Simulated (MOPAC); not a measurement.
# C6H6 (fulvene) at PM7

Aim: the vertical ionisation energy of C6H6 (fulvene) at PM7, from 2 runs. 

The calculation is run with MOPAC 23.2.5.

2 further runs of the same task are left out: 1 that didn't finish, 1 set aside as unsound or not needed.

## 1. The molecule

The species is C6H6 (12 atoms), meant as a singlet with charge 0. SMILES: `C=C1C=CC=C1`. Geometry: optimised at PM7.

Bond lengths: C1–C2 1.333 Å, C2–C3 1.483 Å, C3–C4 1.355 Å, C4–C5 1.477 Å, C2–C6 1.483 Å, C5–C6 1.355 Å, C1–H7 1.081 Å, C1–H8 1.081 Å, C3–H9 1.070 Å, C4–H10 1.072 Å, C5–H11 1.072 Å, C6–H12 1.070 Å. Some angles: C1–C2–C3 127.4°, C1–C2–C6 127.4°, C3–C2–C6 105.2°, C2–C3–C4 108.4°, C3–C4–C5 109.0°, C4–C5–C6 109.0°, C2–C6–C5 108.4°, C2–C1–H7 123.3°, C2–C1–H8 123.3°, C2–C3–H9 122.7°.

## 2. Vibrational wavenumbers at PM7

The input, calc.mop:

```
PM7 FORCE THERMO(200,600,200) AUX(PRECISION=6) THREADS=1
C6H6 frequencies
C=C1C=CC=C1
C     -0.815822 +1    -1.613901 +1     0.907788 +1
C     -0.272056 +1    -0.553138 +1     0.312202 +1
C      0.660679 +1     0.434591 +1     0.907452 +1
C      0.972487 +1     1.353732 +1    -0.037968 +1
C      0.264473 +1     1.014533 +1    -1.288490 +1
C     -0.469574 +1    -0.106619 +1    -1.088345 +1
H     -1.491329 +1    -2.293893 +1     0.408823 +1
H     -0.625041 +1    -1.879489 +1     1.937701 +1
H      0.994406 +1     0.375369 +1     1.922276 +1
H      1.617906 +1     2.204812 +1     0.049084 +1
H      0.355188 +1     1.599517 +1    -2.181825 +1
H     -1.100808 +1    -0.627869 +1    -1.777247 +1
```

On the command line:

```bash
$ mopac calc.mop
```

calc.out:

```text
MOPAC v23.2.5
PM7 CALCULATION RESULTS
[...]
           Empirical Formula: C6 H6  =    12 atoms
      MOLECULAR POINT GROUP   :   C2v
[...]
 DIPOLE           X         Y         Z       TOTAL
 POINT-CHG.    -0.486     0.000     0.000     0.486
 HYBRID        -0.087     0.000    -0.000     0.087
 SUM           -0.573     0.000    -0.000     0.573
          GRADIENT NORM =   0.01878
[...]
          ZERO POINT ENERGY      58.978 KCAL/MOL
[...]
 FREQUENCY           177.79         C  1 -- C  2         +17.3% (209.9%)      0.0%
[...]
 FREQUENCY           347.93         C  1 -- C  2         +16.2% (188.4%)      0.0%
[...]
 FREQUENCY          2782.26         C  4 -- H 10         +33.1% ( 59.0%)    100.0%
[...]
 FREQUENCY          2784.89         C  5 -- H 11         +28.4% ( 54.6%)     99.8%
[...]
 FREQUENCY          2790.02         C  6 -- H 12         +33.0% ( 58.9%)    100.0%
[...]
 FREQUENCY          2800.14         C  6 -- H 12         +26.5% ( 53.0%)    100.0%
[...]
   TEMP. (K)   PARTITION FUNCTION   H.O.F.    ENTHALPY  HEAT CAPACITY ENTROPY
                                   KCAL/MOL   CAL/MOLE    CAL/K/MOL  CAL/K/MOL
 298.00  VIB.     0.3157D+01                  1357.7062    12.7179     6.8408
         ROT.     0.4832D+05                   888.2803     2.9808    24.4138
         INT.     0.1526D+06                  2245.9865    15.6987    31.2547
         TRA.     0.6674D+27                  1480.4672     4.9680    38.9795
         TOT.                       55.056    3726.4537    20.6668    70.2342
 200.00  VIB.     0.1652D+01                   433.7698     6.3134     3.1661
         ROT.     0.2657D+05                   596.1613     2.9808    23.2252
[...]
           FORCE CONSTANT IN CARTESIAN COORDINATES (Millidynes/A)
    ATOM   CHEMICAL       X               Y               Z
   NUMBER   SYMBOL  FORCE CONSTANT  FORCE CONSTANT  FORCE CONSTANT
      1       C       15.521415        6.447668        2.213166
      2       C       18.026897        7.276869        2.270897
      3       C       11.917534        9.695168        2.241747
      4       C       13.413443        8.289864        2.259523
      5       C       13.413445        8.289862        2.259523
      6       C       11.917545        9.695156        2.241747
      7       H        1.940430        3.021452        0.365013
      8       H        1.940422        3.021459        0.365013
      9       H        1.222628        3.912141        0.370083
     10       H        3.324485        1.804502        0.383334
[...]
 * JOB ENDED NORMALLY *
[...]
```

It took 0.24 s on 1 thread of Arm Neoverse N1, shared host.

## 3. The doublet cation: a single-point energy at PM7

The input, c6h6.mop:

```
pm7 1scf doublet charge=1 uhf disp aux(precision=6) t=10m threads=1
C6H6, PM7

C -0.815822 1 -1.613901 1 0.907788 1
C -0.272056 1 -0.553138 1 0.312202 1
C 0.660679 1 0.434591 1 0.907452 1
C 0.972487 1 1.353732 1 -0.037968 1
C 0.264473 1 1.014533 1 -1.288490 1
C -0.469574 1 -0.106619 1 -1.088345 1
H -1.491329 1 -2.293893 1 0.408823 1
H -0.625041 1 -1.879489 1 1.937701 1
H 0.994406 1 0.375369 1 1.922276 1
H 1.617906 1 2.204812 1 0.049084 1
H 0.355188 1 1.599517 1 -2.181825 1
H -1.100808 1 -0.627869 1 -1.777247 1
```

On the command line:

```bash
$ mopac c6h6.mop
```

c6h6.out:

```text
MOPAC v23.2.5
PM7 CALCULATION RESULTS
[...]
           Empirical Formula: C6 H6  =    12 atoms
      MOLECULAR POINT GROUP   :   C2v
[...]
     SCF FIELD WAS ACHIEVED
[...]
                              SUM =        259.10459 KCAL/MOL = FINAL HEAT OF FORMATION
          TOTAL ENERGY            =       -807.31987 EV
          ELECTRONIC ENERGY       =      -3206.25875 EV
          CORE-CORE REPULSION     =       2398.93888 EV
          COSMO AREA              =        123.41 SQUARE ANGSTROMS
          COSMO VOLUME            =        112.25 CUBIC ANGSTROMS
          IONIZATION POTENTIAL    =         15.644262 EV
          ALPHA SOMO LUMO (EV)    =        -15.737 -6.770
          BETA  SOMO LUMO (EV)    =        -15.644 -8.284
          NO. OF ALPHA ELECTRONS  =         15
          NO. OF BETA  ELECTRONS  =         14
          MOLECULAR WEIGHT        =         78.1134         POINT GROUP:  C2v
[...]
                             CARTESIAN COORDINATES
   1    C       -0.815822000    -1.613901000     0.907788000
   2    C       -0.272056000    -0.553138000     0.312202000
   3    C        0.660679000     0.434591000     0.907452000
   4    C        0.972487000     1.353732000    -0.037968000
   5    C        0.264473000     1.014533000    -1.288490000
   6    C       -0.469574000    -0.106619000    -1.088345000
   7    H       -1.491329000    -2.293893000     0.408823000
   8    H       -0.625041000    -1.879489000     1.937701000
   9    H        0.994406000     0.375369000     1.922276000
  10    H        1.617906000     2.204812000     0.049084000
  11    H        0.355188000     1.599517000    -2.181825000
  12    H       -1.100808000    -0.627869000    -1.777247000
[...]
              NET ATOMIC CHARGES AND DIPOLE CONTRIBUTIONS
  ATOM NO.   TYPE          CHARGE      No. of ELECS.   s-Pop       p-Pop
    1          C          -0.015052        4.0151     1.13032     2.88473
    2          C          -0.223783        4.2238     1.06858     3.15521
    3          C           0.102868        3.8971     1.13821     2.75892
    4          C          -0.074870        4.0749     1.12282     2.95205
    5          C          -0.074860        4.0749     1.12282     2.95204
    6          C           0.102870        3.8971     1.13821     2.75892
    7          H           0.183892        0.8161     0.81611
    8          H           0.183888        0.8161     0.81611
    9          H           0.197430        0.8026     0.80257
   10          H           0.210093        0.7899     0.78991
   11          H           0.210094        0.7899     0.78991
   12          H           0.197430        0.8026     0.80257
 DIPOLE           X         Y         Z       TOTAL
 POINT-CHG.    -0.214    -0.417     0.234     0.524
 HYBRID        -0.017    -0.034     0.019     0.042
 SUM           -0.231    -0.451     0.253     0.567
[...]
                    (S**2)  =    0.790194
[...]
 * JOB ENDED NORMALLY *
[...]
```

Run time: 0.04 s. Hardware: 1 thread of Arm Neoverse N1, shared host.

## 4. Outcome

At PM7:

| quantity | value |
| --- | --- |
| run 2, PM7: heat of formation | 55.1 kcal/mol |
| run 2, PM7: lowest harmonic wavenumber | 178 cm⁻¹ |
| run 2, PM7: highest harmonic wavenumber | 2800 cm⁻¹ |
| run 2, PM7: zero-point energy | 246.8 kJ/mol |
| doublet cation: total energy | -29.66846 Eh |
| doublet cation: HOMO energy (over α and β) | -15.64 eV |
| doublet cation: LUMO energy (over α and β) | -8.28 eV |
| doublet cation: dispersion energy | -2.72 kJ/mol |
| doublet cation: heat of formation | 259.1 kcal/mol |
| doublet cation: ⟨S²⟩ | 0.790 |
| vertical ionisation energy (to the doublet cation) | 8.848 eV |

What this shows: The vertical ionisation energy comes to 8.85 eV (854 kJ/mol). All 30 modes (run 2, PM7) are real, so the shape is a minimum at this level.
